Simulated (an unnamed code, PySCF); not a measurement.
System: CHCl, charge 0, multiplicity 1. SMILES: [CH]Cl
Geometry: optimised at B3LYP-D3(BJ)/def2-TZVP (unnamed code).
Unstable Hartree-Fock reference: [CH]Cl.

Quantity: enthalpy of formation at 298 K (from the atomisation energy, B3LYP-D3(BJ)/def2-TZVP harmonic zero-point and thermal terms from the unnamed code, and the atoms' enthalpies of formation in the G2/97 table; no spin-orbit terms, and no core term in the frozen-core levels), in kJ/mol. Cores are frozen in the correlated levels unless marked. Open shells are spin-unrestricted. No spin-orbit coupling. Non-relativistic. The coupled-cluster limit lacks core correlation, which all-electron functionals hold. CBS marks a two-point X^-3 extrapolation of the correlation energy; Hartree-Fock from the larger set (for Q and 5 zeta extrapolated as (X+1)exp(-9√X)).

```tsv
level	program	enthalpy of formation at 298 K (kJ/mol)
TPSS-D3(BJ)/def2-TZVPD	PySCF + dftd3	300.9
MP2/STO-3G	unnamed code	467.4
RI-MP2/aug-cc-pV(T+d)Z	unnamed code	334.7
SCS-MP2/cc-pV(D+d)Z	unnamed code	405.5
SCS-MP2/aug-cc-pV(T+d)Z	unnamed code	340.0
CCSD(T)/cc-pV(5+d)Z	unnamed code	324.6
CCSD(T)/CBS(cc-pV(Q+d)Z,cc-pV(5+d)Z)	unnamed code	318.3
```
